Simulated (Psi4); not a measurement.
# SiH2S2 (SMILES S[Si]S) at TPSSh/def2-SVPD, part 2 of 2

Psi4 1.11. The steps go on from the part before.

### Step 3. The doublet cation: energy and forces at UTPSSh/def2-SVPD

job.py

```python
import psi4

psi4.set_memory(1600000000)
psi4.set_num_threads(1)
psi4.core.set_output_file('h2s2si.out', False)

molecule = psi4.geometry("""
1 2
S     -0.640700    -1.023800    -0.541200
Si    -0.655200     0.968900     0.237800
S      1.426500     1.117300     0.734200
H     -1.954700    -1.042200    -0.825100
H      1.874100    -0.093900     0.352900
symmetry c1
""")

options = {'basis': 'def2-SVPD', 'reference': 'uks', 'puream': True, 'e_convergence': 1e-09, 'd_convergence': 1e-08, 'scf_type': 'pk', 'dft_radial_points': 99, 'dft_spherical_points': 590, 'maxiter': 200}
psi4.set_options(options)

e_tot, wfn = psi4.gradient("tpssh", molecule=molecule, return_wfn=True)
psi4.oeprop(wfn, "MULLIKEN_CHARGES", "QUADRUPOLE", "LOWDIN_CHARGES", title="TPSSH")
print('gradient / Eh bohr^-1')
print(e_tot.np.round(6))
print(f'energy = {wfn.energy():.10f} Eh')
```

Run with:

```
$ python job.py
```

h2s2si.out:

```text
gradient() will perform analytic gradient computation.

   => Loading Basis Set <=

    Name: DEF2-SVPD
    Role: ORBITAL
    Keyword: BASIS

         ---------------------------------------------------------
                                   SCF
                              UKS Reference
                        1 Threads,   1525 MiB Core
         ---------------------------------------------------------

  ==> Geometry <==

    Molecular point group: c1
    Full point group: C1

    Geometry (in Angstrom), charge = 1, multiplicity = 2:

       Center              X                  Y                   Z               Mass
    ------------   -----------------  -----------------  -----------------  -----------------
         S           -0.712151724532    -1.331999424883    -0.672646233429    31.972071174400
         SI          -0.726651724532     0.660700575117     0.106353766571    27.976926534650
         S            1.355048275468     0.809100575117     0.602753766571    31.972071174400
         H           -2.026151724532    -1.350399424883    -0.956546233429     1.007825032230
         H            1.802648275468    -0.402099424883     0.221453766571     1.007825032230

  Running in c1 symmetry.

  Rotational constants: A =      0.41043  B =      0.09618  C =      0.07792 [cm^-1]
  Rotational constants: A =  12304.28775  B =   2883.41284  C =   2335.99162 [MHz]
  Nuclear repulsion =  175.698373892507874

  Charge       = 1
  Multiplicity = 2
  Electrons    = 47
  Nalpha       = 24
  Nbeta        = 23

  ==> Algorithm <==

  SCF Algorithm Type is PK.
  DIIS enabled.
  MOM disabled.
  Fractional occupation disabled.
  Guess Type is SAD.
  Energy threshold   = 1.00e-09
  Density threshold  = 1.00e-08
  Integral threshold = 1.00e-12

  ==> Primary Basis <==

  Basis Set: DEF2-SVPD
    Blend: DEF2-SVPD
    Number of shells: 40
    Number of basis functions: 94
    Number of Cartesian functions: 100
    Spherical Harmonics?: true
    Max angular momentum: 2

  ==> DFT Potential <==

   => LibXC <=

    Version 7.1.2

   => Composite Functional: TPSSH <=

    TPSSh Hyb-GGA Exchange-Correlation Functional

    Deriv               =              1
    GGA                 =           TRUE
    Meta                =           TRUE

    Exchange Hybrid     =           TRUE
    MP2 Hybrid          =          FALSE

   => Exchange Functionals <=

    0.9000   Tao, Perdew, Staroverov & Scuseria

   => Exact (HF) Exchange <=

    0.1000               HF

   => Correlation Functionals <=

    1.0000   Tao, Perdew, Staroverov & Scuseria

   => LibXC Density Thresholds  <==

    XC_HYB_MGGA_XC_TPSSH:  1.00E-15

   => Molecular Quadrature <=

    Radial Scheme          =       TREUTLER
    Pruning Scheme         =           NONE
    Nuclear Scheme         =       TREUTLER

    Blocking Scheme        =         OCTREE
    BS radius alpha        =              1
    Pruning alpha          =              1
    Radial Points          =             99
    Spherical Points       =            590
    Total Points           =         281309
    Total Blocks           =           2132
    Max Points             =            256
    Max Functions          =             92
    Weights Tolerance      =       1.00E-15

  ==> Integral Setup <==

  Using in-core PK algorithm.
   Calculation information:
      Number of atoms:                   5
      Number of AO shells:              40
      Number of primitives:             74
      Number of atomic orbitals:       100
      Number of basis functions:        94

      Integral cutoff                 1.00e-12
      Number of threads:                 1

  Performing in-core PK
  Using 19940690 doubles for integral storage.
  We computed 316951 shell quartets total.
  Whereas there are 336610 unique shell quartets.

  ==> DiskJK: Disk-Based J/K Matrices <==

    J tasked:                  Yes
    K tasked:                  Yes
    wK tasked:                  No
    Memory [MiB]:              595
    Schwarz Cutoff:          1E-12

  Cached 33.3% of DFT collocation blocks in 0.532 [GiB].

  Minimum eigenvalue in the overlap matrix is 1.9071669210E-03.
  Reciprocal condition number of the overlap matrix is 2.8592568958E-04.
    Using symmetric orthogonalization.

  ==> Pre-Iterations <==

  SCF Guess: Superposition of Atomic Densities via on-the-fly atomic UHF (no occupation information).

   -------------------------
    Irrep   Nso     Nmo
   -------------------------
     A         94      94
   -------------------------
    Total      94      94
   -------------------------

  ==> Iterations <==

                        Total Energy        Delta E     RMS |[F,P]|

   @UKS iter SAD: -1086.60638323121248   -1.08661e+03   0.00000e+00
   @UKS iter   1: -1086.41006518815516    1.96318e-01   3.81573e-03 ADIIS/DIIS
   @UKS iter   2: -1085.92430918312039    4.85756e-01   8.81838e-03 ADIIS/DIIS
   @UKS iter   3: -1086.48179630093500   -5.57487e-01   1.29228e-03 ADIIS/DIIS
   @UKS iter   4: -1086.49381539372166   -1.20191e-02   4.95504e-04 ADIIS/DIIS
   @UKS iter   5: -1086.49516950402403   -1.35411e-03   2.33963e-04 ADIIS/DIIS
   @UKS iter   6: -1086.49544905150060   -2.79547e-04   1.35277e-04 ADIIS/DIIS
   @UKS iter   7: -1086.49557753193812   -1.28480e-04   2.05626e-05 DIIS
   @UKS iter   8: -1086.49558056974683   -3.03781e-06   9.31203e-06 DIIS
   @UKS iter   9: -1086.49558123287375   -6.63127e-07   2.29573e-06 DIIS
   @UKS iter  10: -1086.49558129827687   -6.54031e-08   1.03678e-06 DIIS
   @UKS iter  11: -1086.49558131026743   -1.19906e-08   3.97445e-07 DIIS
   @UKS iter  12: -1086.49558131218646   -1.91903e-09   1.10171e-07 DIIS
   @UKS iter  13: -1086.49558131237450   -1.88038e-10   3.72821e-08 DIIS
   @UKS iter  14: -1086.49558131240497   -3.04681e-11   1.57388e-08 DIIS
   @UKS iter  15: -1086.49558131241156   -6.59384e-12   6.35512e-09 DIIS
  Energy and wave function converged.

  ==> Post-Iterations <==

   Electrons on quadrature grid:
      Nalpha   =   23.9999998622 ; deviation = -1.378e-07
      Nbeta    =   22.9999998512 ; deviation = -1.488e-07
      Ntotal   =   46.9999997134 ; deviation = -2.866e-07

   @Spin Contamination Metric:   7.039881445E-03
   @S^2 Expected:                7.500000000E-01
   @S^2 Observed:                7.570398814E-01
   @S   Expected:                5.000000000E-01
   @S   Observed:                5.000000000E-01

    Orbital Energies [Eh]
    ---------------------

    Alpha Occupied:

       1A    -88.959043     2A    -88.945165     3A    -66.309293
       4A     -8.121465     5A     -8.107846     6A     -6.077813
       7A     -6.075305     8A     -6.069020     9A     -6.064501
      10A     -6.059877    11A     -6.056068    12A     -5.541377
      13A     -3.894087    14A     -3.894026    15A     -3.890452
      16A     -0.968342    17A     -0.931234    18A     -0.717490
      19A     -0.645000    20A     -0.602122    21A     -0.533140
      22A     -0.517867    23A     -0.512457    24A     -0.470801

    Alpha Virtual:

      25A     -0.333301    26A     -0.255348    27A     -0.218634
      28A     -0.190684    29A     -0.164000    30A     -0.128989
      31A     -0.102895    32A     -0.092910    33A     -0.089285
      34A     -0.083323    35A     -0.077803    36A     -0.074603
      37A     -0.069624    38A     -0.047553    39A     -0.047350
      40A     -0.040669    41A     -0.025059    42A     -0.014223
      43A      0.021277    44A      0.045158    45A      0.045314
      46A      0.052212    47A      0.074591    48A      0.083248
      49A      0.096040    50A      0.101580    51A      0.117381
      52A      0.134891    53A      0.147720    54A      0.154510
      55A      0.172221    56A      0.193651    57A      0.216042
      58A      0.226799    59A      0.235553    60A      0.272871
      61A      0.301274    62A      0.333779    63A      0.335906
      64A      0.341856    65A      0.363163    66A      0.367609
      67A      0.412994    68A      0.444474    69A      0.518672
      70A      0.561180    71A      0.571175    72A      0.573744
      73A      0.596830    74A      0.598652    75A      0.615852
      76A      0.638587    77A      0.660265    78A      0.685624
      79A      0.717112    80A      0.729209    81A      0.769912
      82A      0.770846    83A      0.814512    84A      0.874819
      85A      1.003763    86A      1.024548    87A      1.052092
      88A      1.101747    89A      1.493564    90A      1.503100
      91A      1.558859    92A      1.582254    93A      2.048803
      94A      2.066370

    Beta Occupied:

       1A    -88.957878     2A    -88.944651     3A    -66.305904
       4A     -8.120420     5A     -8.107340     6A     -6.075368
       7A     -6.073328     8A     -6.068566     9A     -6.063034
      10A     -6.059062    11A     -6.056180    12A     -5.536954
      13A     -3.890628    14A     -3.887776    15A     -3.885508
      16A     -0.960393    17A     -0.925135    18A     -0.697280
      19A     -0.640720    20A     -0.584918    21A     -0.525476
      22A     -0.514182    23A     -0.470472

    Beta Virtual:

      24A     -0.423518    25A     -0.307526    26A     -0.230814
      27A     -0.204673    28A     -0.186659    29A     -0.149958
      30A     -0.123519    31A     -0.094781    32A     -0.087366
      33A     -0.084390    34A     -0.081530    35A     -0.071879
      36A     -0.066559    37A     -0.061509    38A     -0.046244
      39A     -0.041499    40A     -0.026335    41A     -0.022860
      42A     -0.001555    43A      0.028542    44A      0.047429
      45A      0.053561    46A      0.062706    47A      0.084982
      48A      0.087626    49A      0.102057    50A      0.107001
      51A      0.123233    52A      0.137623    53A      0.148082
      54A      0.159362    55A      0.178475    56A      0.197532
      57A      0.219630    58A      0.237411    59A      0.239902
      60A      0.276545    61A      0.307732    62A      0.348373
      63A      0.349012    64A      0.371377    65A      0.378223
      66A      0.384731    67A      0.427260    68A      0.466256
      69A      0.531112    70A      0.568555    71A      0.573268
      72A      0.580910    73A      0.598092    74A      0.605504
      75A      0.624841    76A      0.644643    77A      0.667309
      78A      0.695339    79A      0.719605    80A      0.736796
      81A      0.772875    82A      0.779740    83A      0.820080
      84A      0.882754    85A      1.008779    86A      1.028556
      87A      1.059151    88A      1.109677    89A      1.496870
      90A      1.507288    91A      1.563654    92A      1.587320
      93A      2.053289    94A      2.071443

    Final Occupation by Irrep:
              A
    DOCC [    23 ]
    SOCC [     1 ]
    NA   [    24 ]
    NB   [    23 ]

  @UKS Final Energy: -1086.49558131241156

   => Energetics <=

    Nuclear Repulsion Energy =            175.6983738925078740
    One-Electron Energy =               -1840.3786652238516126
    Two-Electron Energy =                 643.8359826323876405
    DFT Exchange-Correlation Energy =     -65.6512726134552906
    Empirical Dispersion Energy =           0.0000000000000000
    VV10 Nonlocal Energy =                  0.0000000000000000
    Total Energy =                      -1086.4955813124115593

  UHF NO Occupations:
  HONO-2 :   22  A 1.9984155
  HONO-1 :   23  A 1.9983654
  HONO-0 :   24  A 1.0000000
  LUNO+0 :   25  A 0.0016346
  LUNO+1 :   26  A 0.0015845
  LUNO+2 :   27  A 0.0001784
  LUNO+3 :   28  A 0.0000535

Computation Completed

Properties will be evaluated at   0.000000,   0.000000,   0.000000 [a0]

Properties computed using the SCF density matrix

 Multipole Moments:

 ------------------------------------------------------------------------------------
     Multipole            Electronic (a.u.)      Nuclear  (a.u.)        Total (a.u.)
 ------------------------------------------------------------------------------------

 L = 1.  Multiply by 2.5417464519 to convert [e a0] to [Debye]
 Dipole X            :         -0.7787464           -0.2084042           -0.9871507
 Dipole Y            :          1.8055310           -1.6423088            0.1632221
 Dipole Z            :          0.5448574           -0.6886525           -0.1437951
 Magnitude           :                                                    1.0108338

 ------------------------------------------------------------------------------------

	total time  =         66 seconds =       1.10 minutes

         ------------------------------------------------------------
                                   SCF GRAD
         ------------------------------------------------------------

  ==> Geometry <==

    Molecular point group: c1
    Full point group: C1

    Geometry (in Angstrom), charge = 1, multiplicity = 2:

       Center              X                  Y                   Z               Mass
    ------------   -----------------  -----------------  -----------------  -----------------
         S           -0.712151724532    -1.331999424883    -0.672646233429    31.972071174400
         SI          -0.726651724532     0.660700575117     0.106353766571    27.976926534650
         S            1.355048275468     0.809100575117     0.602753766571    31.972071174400
         H           -2.026151724532    -1.350399424883    -0.956546233429     1.007825032230
         H            1.802648275468    -0.402099424883     0.221453766571     1.007825032230

  Nuclear repulsion =  175.698373892507874

  ==> Basis Set <==

  Basis Set: DEF2-SVPD
    Blend: DEF2-SVPD
    Number of shells: 40
    Number of basis functions: 94
    Number of Cartesian functions: 100
    Spherical Harmonics?: true
    Max angular momentum: 2

  ==> DirectJKGrad: Integral-Direct SCF Gradients <==

    Gradient:                    1
    J tasked:                  Yes
    K tasked:                  Yes
    wK tasked:                  No
    Integrals threads:           1
    Schwarz Cutoff:          1E-12

  ==> DFT Potential <==

   => LibXC <=

    Version 7.1.2

   => Composite Functional: TPSSH <=

    TPSSh Hyb-GGA Exchange-Correlation Functional

    Deriv               =              1
    GGA                 =           TRUE
    Meta                =           TRUE

    Exchange Hybrid     =           TRUE
    MP2 Hybrid          =          FALSE

   => Exchange Functionals <=

    0.9000   Tao, Perdew, Staroverov & Scuseria

   => Exact (HF) Exchange <=

    0.1000               HF

   => Correlation Functionals <=

    1.0000   Tao, Perdew, Staroverov & Scuseria

   => LibXC Density Thresholds  <==

    XC_HYB_MGGA_XC_TPSSH:  1.00E-15

   => Molecular Quadrature <=

    Radial Scheme          =       TREUTLER
    Pruning Scheme         =           NONE
    Nuclear Scheme         =       TREUTLER

    Blocking Scheme        =         OCTREE
    BS radius alpha        =              1
    Pruning alpha          =              1
    Radial Points          =             99
    Spherical Points       =            590
    Total Points           =         281309
    Total Blocks           =           2132
    Max Points             =            256
    Max Functions          =             92
    Weights Tolerance      =       1.00E-15

  -Total Gradient:
     Atom            X                  Y                   Z
    ------   -----------------  -----------------  -----------------
       1        0.013712771098    -0.017479737912    -0.003976856632
       2       -0.035025492164     0.031145446880     0.004851946970
       3        0.006596968729    -0.029704341289    -0.010272319687
       4        0.008572891665     0.007467275370     0.004737343971
       5        0.006134140608     0.008570483946     0.004657709329

	total time  =          8 seconds =       0.13 minutes

Properties will be evaluated at   0.000000,   0.000000,   0.000000 [a0]

Properties computed using the TPSSH density matrix

 Multipole Moments:

 ------------------------------------------------------------------------------------
     Multipole            Electronic (a.u.)      Nuclear  (a.u.)        Total (a.u.)
 ------------------------------------------------------------------------------------

 L = 1.  Multiply by 2.5417464519 to convert [e a0] to [Debye]
 Dipole X            :         -0.7787464           -0.2084042           -0.9871507
 Dipole Y            :          1.8055310           -1.6423088            0.1632221
 Dipole Z            :          0.5448574           -0.6886525           -0.1437951
 Magnitude           :                                                    1.0108338

 L = 2.  Multiply by 1.3450342976 to convert [e a0^2] to [Debye ang]
 Quadrupole XX       :       -204.8397359          186.5531564          -18.2865795
 Quadrupole XY       :       -100.3700562          100.0225895           -0.3474667
 Quadrupole XZ       :        -76.5666575           78.5203842            1.9537267
 Quadrupole YY       :       -189.5983316          167.6917599          -21.9065717
 Quadrupole YZ       :        -84.4620501           86.8656878            2.4036377
 Quadrupole ZZ       :        -77.4801012           50.6184839          -26.8616173
 Traceless XX        :        -47.5336796           51.5986897            4.0650100
 Traceless YY        :        -32.2922754           32.7372932            0.4450178
 Traceless ZZ        :         79.8259550          -84.3359829           -4.5100278

 ------------------------------------------------------------------------------------
  Mulliken Charges: (a.u.)
   Center  Symbol    Alpha    Beta     Spin     Total
       1     S     8.28396  8.09246  0.19150 -0.37643
       2    SI     6.85296  6.13873  0.71423  1.00832
       3     S     8.24375  8.15841  0.08534 -0.40216
       4     H     0.30841  0.30716  0.00125  0.38442
       5     H     0.31091  0.30324  0.00767  0.38585

   Total alpha = 24.00000, Total beta = 23.00000, Total charge =  1.00000

  Lowdin Charges: (a.u.)
   Center  Symbol    Alpha    Beta     Spin     Total
       1     S     7.91064  7.70624  0.20440  0.38312
       2    SI     7.00207  6.33818  0.66389  0.65975
       3     S     7.87225  7.76616  0.10609  0.36158
       4     H     0.60648  0.59813  0.00835 -0.20461
       5     H     0.60855  0.59128  0.01727 -0.19983

  Total alpha = 24.00000, Total beta = 23.00000, Total charge =  1.00000
```

The script printed:

```text
gradient / Eh bohr^-1
[[ 0.013713 -0.01748  -0.003977]
 [-0.035025  0.031145  0.004852]
 [ 0.006597 -0.029704 -0.010272]
 [ 0.008573  0.007467  0.004737]
 [ 0.006134  0.00857   0.004658]]
energy = -1086.4955813124 Eh
```

Wall time 76 s (1 thread of Intel Xeon Platinum 8223CL at 3.00GHz (Skylake/Cascade Lake), shared host); peak memory 0.91 GiB.

### Step 4. What came out

The summary covers parts 1 to 2.

Level: TPSSh/def2-SVPD.

| quantity | value |
| --- | --- |
| singlet SiH2S2: total energy | -1086.83132 Eh |
| singlet SiH2S2: dipole moment | 1.04 D |
| singlet SiH2S2: HOMO energy | -6.69 eV |
| singlet SiH2S2: LUMO energy | -2.68 eV |
| singlet SiH2S2: HOMO–LUMO gap | 4.01 eV |
| doublet cation: total energy | -1086.49558 Eh |
| doublet cation: HOMO energy (highest over α and β) | -12.80 eV |
| doublet cation: LUMO energy (lowest over α and β) | -11.52 eV |
| doublet cation: ⟨S²⟩ | 0.757 |
| doublet cation: largest force on an atom | 2.423 eV/Å |
| vertical ionisation energy (to the doublet cation) | 9.136 eV |

What this shows: The vertical ionisation energy comes to 9.14 eV (211 kcal/mol). The negative HOMO energy of the first species, 6.69 eV, lies 2.45 eV below that difference.
